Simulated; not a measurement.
Input file:

```yaml
crystal:
  periodic: [false, false, false]
  atoms:
    - {symbol: Ga, position_ang: [0.000000, 0.008034, 1.094964]}
    - {symbol: P, position_ang: [0.000000, 0.147884, -2.166826]}
    - {symbol: O, position_ang: [0.000000, -0.420759, -0.666983]}
    - {symbol: H, position_ang: [0.000000, 1.578648, 1.430522]}
basis:
  gaussian: {orbitals: cc-pVDZ}
total_charge: 1
magnetization: {spin_polarized: false, initial_magnetization: 4}
correlation: {active_space: {ras: {orbitals: [5, 4, 35], electrons: 14, max_holes: 2, max_particles: 2}, fixed_orbitals: true}}
accuracy: high
```

```sh
$ dft run in.yaml --threads 1 --pin off --events-out ev --progress --plain --max-ram 2393MiB
```

Roughly how long does this take on 1 thread of Arm Neoverse V2, shared host, and how much host memory?

47 s wall and 0.26 GiB.

```
1330 factors; integrals over basis functions are off by at most 4.5e-9 eV
mean field evaluation 1: about -63637.4813 eV, gradient 5.8e1 eV
mean field evaluation 2: about -63637.5000 eV, gradient 5.8e1 eV
mean field evaluation 4: about -63645.0744 eV, gradient 1.8e1 eV
mean field evaluation 8: about -63646.2827 eV, gradient 7.0e-1 eV
mean field evaluation 16: about -63646.2886 eV, gradient 1.2e-8 eV
mean field evaluation 32: about -63646.5900 eV, gradient 4.8e0 eV
mean field evaluation 64: about -63647.1887 eV, gradient 4.2e-5 eV
mean field evaluation 96: about -63646.2886 eV, gradient 3.2e-8 eV
mean field evaluation 128: about -63647.1615 eV, gradient 5.3e-1 eV
mean field evaluation 160: about -63647.1793 eV, gradient 1.0e0 eV
mean field evaluation 192: about -63642.0635 eV, gradient 5.7e0 eV
mean field evaluation 224: about -63646.9755 eV, gradient 3.5e0 eV
mean field -63647.18866256 eV, -2338.9910417351 hartree, gradient 1.9e-8 eV, S^2 6.000000; 17 other end points of the search recorded, 0 dependent functions left out
reference -63647.18866256 eV, -2338.9910417351 hartree; 29, 25 occupied and 35, 39 virtual orbitals, 1330 factors
state -63653.15211887 eV, -2339.2101947123 hartree
Total energy: -63653.15211887 eV, -2339.2101947123 hartree
```

Natural occupations: 1.9990 1.9761 1.9754 1.9591 1.9512 1.0036 0.9946 0.9930 0.9920 0.0249 0.0191 0.0152 0.0114 0.0092 0.0092 0.0084 0.0081 0.0057 0.0052 0.0044 0.0041 0.0036 0.0033 0.0033.
